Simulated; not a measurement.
The same path of AlH3O + H2 (7 atoms, charge 0, multiplicity 1) was run twice with different band settings. Lost on the way: H6–H7. Made: Al1–H6, O2–H7.

The calculation used RKS revPBE-D4/def2-SVP.

Relaxed end points:

```xyz
7
Properties=species:S:1:pos:R:3
Al -0.047 -0.156 0.202
O -0.048 -0.606 1.877
H -0.870 -0.710 2.381
H 1.391 -0.122 -0.481
H -1.427 0.074 -0.579
H 0.112 2.338 0.525
H 0.128 2.030 1.229
```

```xyz
7
Properties=species:S:1:pos:R:3
Al 0.042 0.475 -0.157
O -0.013 0.131 1.896
H -0.847 -0.314 2.144
H 1.375 -0.293 -0.621
H -1.390 -0.215 -0.457
H 0.083 2.087 -0.035
H -0.010 0.977 2.386
```

Common settings: climbing image yes; spring 5.0 eV/Å²; optimiser quadratic models (default); start path through a guess of the saddle point; force threshold 0.03 eV/Å; iteration limit 60; end points relaxed.

| run | movable images |
| --- | --- |
| 1 | 5 |
| 2 | 3 |

Problem. What does each run give, and how far can it be trusted?

Solution. Run 1: converged after 9 iterations, highest image 0.793 eV above the first end. A vibrational analysis at the climbing image gives one clearly imaginary mode, 1050i cm⁻¹: a first-order saddle point.
Run 2: converged after 9 iterations, highest image 0.793 eV above the first end. Another band between the same ends (5 images) ends at a top of the same energy, where a vibrational analysis finds 1 clearly imaginary mode. So few images can step over the top or miss a turn of the path.
The orbitals stay closed-shell, which can raise the energy where a bond breaks towards radicals; this wasn't checked here.

Wall-clock times: revPBE-D4/def2-SVP relaxation (2 runs, 7 atoms), 11 s each; revPBE-D4/def2-SVP vibrational analysis, 30 s; revPBE-D4/def2-SVP path search (2 runs, 7 atoms), 34 to 55 s each. They ran on one thread of Arm Neoverse V1. Launch command: `dft run input.yaml --threads 1 --pin off --max-ram 2048MiB --backend cpu --events-out ev --progress --plain --runs-dir out`. This isn't a like-for-like benchmark. The hosts were shared, so the times are rough. The program was a development build.
